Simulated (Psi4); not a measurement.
# B3LYP/6-31G(d) (Cartesian functions) run of C2H7N (ethanamine)

What is the vertical singlet–triplet gap of C2H7N (ethanamine) at B3LYP/6-31G* (Cartesian functions)? 

The results are computed with Psi4 1.11.

1 further run of the same task is left out (set aside as unsound or not needed).

**1. The structure to begin with**

C2H7N has 10 atoms, charge 0, and is taken as a singlet. As SMILES, `CCN`. The coordinates come from a PBE0-D4/def2-TZVP relaxation. This is one conformer, not always the lowest.

Bond lengths: C1–C2 1.521 Å, C2–N3 1.454 Å, C1–H4 1.094 Å, C1–H5 1.094 Å, C1–H6 1.094 Å, C2–H7 1.095 Å, C2–H8 1.095 Å, N3–H9 1.013 Å, N3–H10 1.013 Å. Some angles: C1–C2–N3 115.8°, C1–C2–H7 109.6°, C1–C2–H8 109.6°, N3–C2–H7 107.7°, N3–C2–H8 107.7°, C2–C1–H4 111.5°, C2–C1–H5 110.9°, C2–C1–H6 110.9°, C2–N3–H9 110.3°, C2–N3–H10 110.3°.

**2. The energy at B3LYP/6-31G(d) (Cartesian functions)**

calc.dat reads:

```
memory 1600 MB

molecule geom {
  0 1
  C
  C 1 1.521228
  N 2 1.453777 1 115.76792
  H 1 1.093979 2 111.48339 3 179.99521
  H 1 1.094086 4 107.80207 2 121.97228
  H 1 1.094058 4 107.8088 5 116.05127
  H 2 1.09472 3 107.74743 1 123.10853
  H 2 1.094747 7 105.83593 3 -115.05454
  H 3 1.013397 2 110.29871 7 -178.19033
  H 3 1.013255 9 106.51404 2 119.70509
  symmetry c1
  no_reorient
  no_com
}

set globals {
  basis 6-31G*
  puream false
  e_convergence 1e-09
  d_convergence 1e-08
  scf_type pk
  dft_radial_points 99
  dft_spherical_points 590
}

E, wfn = energy("b3lyp", return_wfn=True)
oeprop(wfn, "QUADRUPOLE", "WIBERG_LOWDIN_INDICES", "MULLIKEN_CHARGES", title="B3LYP")
```

Launch:

```console
$ psi4 calc.dat calc.out -n 1
```

calc.out, cut to the lines that bear on the results:

```text
[...]
  Running in c1 symmetry.
[...]
  Nuclear repulsion =   83.057806333924390
[...]
  Multiplicity = 1
[...]
  Nalpha       = 13
  Nbeta        = 13
[...]
    Number of basis functions: 59
[...]
   @RKS iter   1:  -134.83688924821709   -2.03138e-01   1.39676e-02 ADIIS/DIIS
[...]
   @RKS iter  10:  -135.17039870548098   -1.25056e-11   7.45335e-09 DIIS
[...]
    Orbital Energies [Eh]
    ---------------------
    Doubly Occupied:
       1A    -14.304730     2A    -10.200700     3A    -10.170933
       4A     -0.876749     5A     -0.725523     6A     -0.606341
       7A     -0.494713     8A     -0.435753     9A     -0.409576
      10A     -0.402550    11A     -0.357900    12A     -0.335759
      13A     -0.226714
[...]
  @RKS Final Energy:  -135.17039870548098
   => Energetics <=
    Nuclear Repulsion Energy =             83.0578063339243897
    One-Electron Energy =                -345.4912100272460975
    Two-Electron Energy =                 143.7758431183999903
    DFT Exchange-Correlation Energy =     -16.5128381305592740
    Empirical Dispersion Energy =           0.0000000000000000
    VV10 Nonlocal Energy =                  0.0000000000000000
    Total Energy =                       -135.1703987054809772
[...]
 Multipole Moments:
 ------------------------------------------------------------------------------------
     Multipole            Electronic (a.u.)      Nuclear  (a.u.)        Total (a.u.)
 ------------------------------------------------------------------------------------
 L = 1.  Multiply by 2.5417464519 to convert [e a0] to [Debye]
 Dipole X            :         -0.0000895            0.0001532            0.0000637
 Dipole Y            :         -0.7322958            0.6218665           -0.1104292
 Dipole Z            :          1.5243809           -2.0566907           -0.5323098
 Magnitude           :                                                    0.5436436
 L = 2.  Multiply by 1.3450342976 to convert [e a0^2] to [Debye ang]
 Quadrupole XX       :        -29.8358724           15.7333506          -14.1025218
 Quadrupole XY       :          0.0011295           -0.0013039           -0.0001744
[...]
  Mulliken Charges: (a.u.)
   Center  Symbol    Alpha    Beta     Spin     Total
       1     C     3.22130  3.22130  0.00000 -0.44259
       2     C     3.06798  3.06798  0.00000 -0.13595
       3     N     3.85059  3.85059  0.00000 -0.70119
       4     H     0.42999  0.42999  0.00000  0.14003
       5     H     0.43169  0.43169  0.00000  0.13662
       6     H     0.43169  0.43169  0.00000  0.13663
       7     H     0.42892  0.42892  0.00000  0.14217
       8     H     0.42892  0.42892  0.00000  0.14216
       9     H     0.35448  0.35448  0.00000  0.29105
      10     H     0.35446  0.35446  0.00000  0.29108
[...]
```

Run time: 20 s. Hardware: 1 thread of AMD EPYC 7R43 (Zen 3), shared host; peak memory 1.2 GiB.

**3. The triplet: energy and forces at UB3LYP/6-31G(d) (Cartesian functions)**

c2h7n.xyz reads:

```xyz
10
C2H7N
C     -0.786000     0.493000    -0.521100
C      0.079100    -0.652700    -0.018000
N      1.196800    -0.274900     0.831400
H     -1.603400     0.130900    -1.151600
H     -0.194800     1.198600    -1.112400
H     -1.227000     1.045500     0.313900
H      0.480900    -1.211500    -0.869300
H     -0.539300    -1.362800     0.540400
H      0.864200     0.221000     1.650200
H      1.812700     0.361800     0.339500
```

job.py reads:

```python
import psi4

psi4.set_memory(1600000000)
psi4.set_num_threads(1)
psi4.core.set_output_file('run.log', False)

with open('c2h7n.xyz') as f:
    atoms = ''.join(f.readlines()[2:])
molecule = psi4.geometry('0 3\n' + atoms + 'symmetry c1')

psi4.set_options({
    'basis': '6-31G*',
    'reference': 'uks',
    'puream': False,
    'e_convergence': 1e-09,
    'd_convergence': 1e-08,
    'scf_type': 'pk',
    'dft_radial_points': 99,
    'dft_spherical_points': 590,
    'maxiter': 200,
})

result, w = psi4.gradient("b3lyp", return_wfn=True)
print('gradient / Eh bohr^-1')
print(result.np.round(6))
print(f'energy = {w.energy():.10f} Eh')
```

Launch:

```console
$ python job.py
```

run.log, cut to the lines that bear on the results:

```text
[...]
  Running in c1 symmetry.
[...]
  Nuclear repulsion =   83.057808047011150
[...]
  Multiplicity = 3
[...]
  Nalpha       = 14
  Nbeta        = 12
[...]
    Number of basis functions: 59
[...]
   @UKS iter   1:  -134.65517342171120   -2.14220e-02   1.15916e-02 ADIIS/DIIS
[...]
   @UKS iter  14:  -134.91596596313636   -5.68434e-13   2.10844e-09 DIIS
[...]
   @S^2 Observed:                2.003099376E+00
[...]
  @UKS Final Energy:  -134.91596596313636
   => Energetics <=
    Nuclear Repulsion Energy =             83.0578080470111502
    One-Electron Energy =                -343.9715036480191657
    Two-Electron Energy =                 142.4361348313288431
    DFT Exchange-Correlation Energy =     -16.4384051934571538
    Empirical Dispersion Energy =           0.0000000000000000
    VV10 Nonlocal Energy =                  0.0000000000000000
    Total Energy =                       -134.9159659631363581
[...]
 Multipole Moments:
 ------------------------------------------------------------------------------------
     Multipole            Electronic (a.u.)      Nuclear  (a.u.)        Total (a.u.)
 ------------------------------------------------------------------------------------
 L = 1.  Multiply by 2.5417464519 to convert [e a0] to [Debye]
 Dipole X            :          1.0809413           -1.5298814           -0.4489401
 Dipole Y            :         -1.5514429            1.1434262           -0.4080167
 Dipole Z            :          0.6146904           -0.9842426           -0.3695522
 Magnitude           :                                                    0.7103476
[...]
  -Total Gradient:
     Atom            X                  Y                   Z
    ------   -----------------  -----------------  -----------------
       1       -0.000830121568    -0.032662936036    -0.004079334390
       2       -0.003099895077     0.056423035648     0.003814611123
       3        0.051341955695     0.007969686015     0.037971902752
       4        0.001342820182     0.011452257709     0.002194700963
       5       -0.002228189716     0.000085579833    -0.001196176934
       6       -0.001833445627     0.000137249375    -0.001738464578
       7       -0.004047044250    -0.004366156726     0.002676136301
       8        0.001665708447    -0.003528284984    -0.005237431361
       9        0.019306071014    -0.011738745654    -0.073111153554
      10       -0.061619003871    -0.023771829758     0.038704367522
[...]
```

On the terminal:

```text
gradient / Eh bohr^-1
[[-8.3000e-04 -3.2663e-02 -4.0790e-03]
 [-3.1000e-03  5.6423e-02  3.8150e-03]
 [ 5.1342e-02  7.9700e-03  3.7972e-02]
 [ 1.3430e-03  1.1452e-02  2.1950e-03]
 [-2.2280e-03  8.6000e-05 -1.1960e-03]
 [-1.8330e-03  1.3700e-04 -1.7380e-03]
 [-4.0470e-03 -4.3660e-03  2.6760e-03]
 [ 1.6660e-03 -3.5280e-03 -5.2370e-03]
 [ 1.9306e-02 -1.1739e-02 -7.3111e-02]
 [-6.1619e-02 -2.3772e-02  3.8704e-02]]
energy = -134.9159659631 Eh
```

Wall time 36 s (1 thread of AMD EPYC 7R43 (Zen 3), shared host); peak memory 1.1 GiB.

**4. What came out**

At B3LYP/6-31G* (Cartesian functions):

| quantity | value |
| --- | --- |
| singlet: total energy | -135.17040 Eh |
| singlet: dipole moment | 1.38 D |
| singlet: HOMO energy | -6.17 eV |
| singlet: LUMO energy | 2.26 eV |
| singlet: HOMO–LUMO gap | 8.43 eV |
| triplet: total energy | -134.91597 Eh |
| triplet: dipole moment | 1.81 D |
| triplet: HOMO energy (highest over α and β) | -0.01 eV |
| triplet: ⟨S²⟩ | 2.003 |
| triplet: largest force on an atom | 3.936 eV/Å |
| vertical energy of the triplet above the singlet | 6.923 eV |

At this shape the triplet lies 6.92 eV (668 kJ/mol) above the singlet. Mulliken charges (singlet) run from -0.70 on N3 to +0.29 on H10.
